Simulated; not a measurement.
**CH7PSi: vertical spin-state energies, by script**

Aim: vertical spin-state energies, for CH7PSi, run from a script. SMILES: C[SiH2]P.

Computed with an electronic-structure code through its Python package. Level of theory: MP2/def2-TZVPP.

## (1) The structure

Bond lengths: C1–Si2 1.782 Å, Si2–P3 2.195 Å, C1–H4 1.067 Å, C1–H5 1.102 Å, C1–H6 1.151 Å, Si2–H7 1.493 Å, Si2–H8 1.442 Å, P3–H9 1.435 Å, P3–H10 1.414 Å. Angles (14 of 15 angles, heavy atoms first): C1–Si2–P3 109.0°, C1–Si2–H7 110.4°, C1–Si2–H8 112.7°, P3–Si2–H7 107.0°, P3–Si2–H8 107.6°, Si2–C1–H4 113.6°, Si2–C1–H5 115.9°, Si2–C1–H6 113.5°, Si2–P3–H9 99.3°, Si2–P3–H10 99.1°, H7–Si2–H8 109.9°, H4–C1–H5 102.8°, H4–C1–H6 105.3°, H5–C1–H6 104.5°.

The script holds or builds the structure itself.

## (2) The code

Input file ch7psi.py:

```python
"""Vertical spin-state energies of CH7PSi."""

import dft

GEOMETRY = """
C    -0.98000    0.62790   -0.87250
Si   -0.19700   -0.64510    0.09740
P     1.22180    0.28760    1.48860
H    -1.66970    0.25110   -1.59450
H    -0.30640    1.25220   -1.48140
H    -1.58040    1.38120   -0.24220
H     0.59110   -1.55940   -0.78200
H    -1.13790   -1.40780    0.87990
H     1.90970   -0.88750    1.94220
H     2.23170    0.64850    0.56760
"""

molecule = dft.Crystal.molecule()
for line in GEOMETRY.strip().splitlines():
    symbol, *xyz = line.split()
    molecule = molecule.atom(symbol, [float(v) for v in xyz])

calculation = (
    molecule.calculation()
    .basis(gaussian="def2-TZVPP")
    .correlation("MP2")  # correlation on top of the mean field
)
found = {}
for unpaired in [0, 2, 4]:
    data = calculation.spin("collinear", total=unpaired).run(threads=1, backend="cpu").report
    s = unpaired / 2
    found[unpaired] = data["free_energy_ev"]
    print(f"2S+1 = {unpaired + 1}: E = {found[unpaired]:.5f} eV, <S^2> = {abs(data['mean_field']['state']['spin_squared']):.3f} (pure state {s * (s + 1):.2f})")
lowest = min(found, key=found.get)
for unpaired, e in found.items():
    print(f"multiplicity {unpaired + 1}: {96.485332 * (e - found[lowest]):.1f} kJ/mol above the lowest")
```

## (3) The calls as engine input

The package turns the script's settings into the engine's input (first run):

```yaml
crystal:
  periodic: [false, false, false]
  atoms:
    - { symbol: C, position_ang: [-0.98, 0.6279, -0.8725] }
    - { symbol: Si, position_ang: [-0.197, -0.6451, 0.0974] }
    - { symbol: P, position_ang: [1.2218, 0.2876, 1.4886] }
    - { symbol: H, position_ang: [-1.6697, 0.2511, -1.5945] }
    - { symbol: H, position_ang: [-0.3064, 1.2522, -1.4814] }
    - { symbol: H, position_ang: [-1.5804, 1.3812, -0.2422] }
    - { symbol: H, position_ang: [0.5911, -1.5594, -0.782] }
    - { symbol: H, position_ang: [-1.1379, -1.4078, 0.8799] }
    - { symbol: H, position_ang: [1.9097, -0.8875, 1.9422] }
    - { symbol: H, position_ang: [2.2317, 0.6485, 0.5676] }
basis:
  gaussian:
    orbitals: def2-TZVPP
magnetization:
  spin_polarized: true
  initial_magnetization: 0.0
correlation:
  method: mp2
```

## (4) Launch

Launch:

```console
$ python ch7psi.py
```

Standard output:

```text
2S+1 = 1: E = -18289.32330 eV, <S^2> = 0.000 (pure state 0.00)
2S+1 = 3: E = -18283.85375 eV, <S^2> = 2.016 (pure state 2.00)
2S+1 = 5: E = -18276.57409 eV, <S^2> = 6.023 (pure state 6.00)
multiplicity 1: 0.0 kJ/mol above the lowest
multiplicity 3: 527.7 kJ/mol above the lowest
multiplicity 5: 1230.1 kJ/mol above the lowest
```

Wall time 72 s (1 thread of Arm Neoverse V2, shared host); peak memory 0.56 GiB.

## (5) What changed from run to run

The engine's inputs for the other runs:

Run 2, against run 1:

```diff
@@ -19 +19 @@
-  initial_magnetization: 0.0
+  initial_magnetization: 2.0
```

Run 3, against run 1:

```diff
@@ -19 +19 @@
-  initial_magnetization: 0.0
+  initial_magnetization: 4.0
```

Lines on the test bed's own set-up are left out of the output.

## (6) The runs side by side

One row for each of the 3 runs:

```
run  2S+1  energy from run 1 (eV)  <S²>  iterations in all  CPU time (s)
  1     1                  0.0000  0.00                 14           8.4
  2     3                  5.4696  2.02                 89            32
  3     5                 12.7492  6.02                 73            31
```

## (7) Outcome

```
        quantity             value
   runs compared                 3
          lowest  run 1 (2S+1 = 1)
next above it by          5.470 eV
```

In order: multiplicity 1 (+0.00 eV), multiplicity 3 (+5.47 eV) and multiplicity 5 (+12.75 eV), all at the one geometry. The geometry is a force-field or estimated start, not a minimum of this method, and the basis set is short of its limit. All parts are taken at fixed geometry, without zero-point energy.
